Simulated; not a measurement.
```yaml
crystal:
  periodic: [true, true, true]
  atoms:
    - {symbol: C, position_ang: [-0.122606, 1.091582, -0.201905]}
    - {symbol: C, position_ang: [0.149681, -0.323013, 0.021374]}
    - {symbol: C, position_ang: [-0.149818, -1.515177, 0.356848]}
    - {symbol: S, position_ang: [1.609194, -1.438330, -0.149385]}
    - {symbol: H, position_ang: [0.538683, 1.702781, 0.418497]}
    - {symbol: H, position_ang: [-1.161104, 1.328678, 0.037294]}
    - {symbol: H, position_ang: [0.075043, 1.350862, -1.245686]}
    - {symbol: H, position_ang: [-0.846772, -2.254383, 0.707263]}
basis:
  gaussian: {orbitals: def2-TZVP}
magnetization: {spin_polarized: true, initial_magnetization: 0}
hamiltonian: {xc: {name: PBE0-DH}}
output: {forces: true}
```

```sh
$ dft run in.yaml --threads 2 --pin off --events-out ev --progress --plain --max-ram 4352MiB
```

Output, abridged:

```
Error: YAML parse error: error: line 2 column 3: crystal: missing field `lattice` (a structure is typed as `lattice` and `atoms`, a molecule's as `atoms` in Å alone, or read from a run's directory, `checkpoint`)
 --> <input>:2:3
1 | crystal:
2 |   periodic: [true, true, true]
3 |   atoms:
4 |     - {symbol: C, position_ang: [-0.122606, 1.091582, -0.201905]}
```

(1) Something in this input is off. What?

Results:

(1) The molecule is marked periodic without a cell. The input was rejected before any iteration.
